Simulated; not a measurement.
System: trigonal Se. Method: dielectric-dependent PBE hybrid (PAW).

Run with plane-wave cutoff 460 eV, 9×9×6 k mesh (along the axes of the cell as run), Fermi–Dirac smearing 0.01 eV, exact-exchange fraction 0.092 as found, scalar-relativistic PAW data made under PBE.

Cell (measured lattice):

Space group P3₁21 (No. 152); a = 4.3660 Å, b = 4.3660 Å, c = 4.9540 Å, α = 90.00°, β = 90.00°, γ = 120.00°

| atom | site | symmetry | x | y | z |
|---|---|---|---|---|---|
| Se | 3a | .2. | 0.7750 | 0.7750 | 0.0000 |

Problem. Estimate the band gap, smallest direct gap on the k points sampled and Γ–Γ gap that the calculation returns.

Solution. 
* **band gap**: 1.51 eV (indirect)
* **smallest direct gap on the k points sampled**: 1.76 eV
* **Γ–Γ gap**: 2.94 eV

Note: cell and atoms aren't relaxed at this level (largest force component 0.21 eV/Å, pressure 2.1 GPa).

Spin–orbit coupling is not included.

Static lattice: no zero-point or thermal effects.

Cost on a shared machine: about 14 core-minutes (a rough figure).
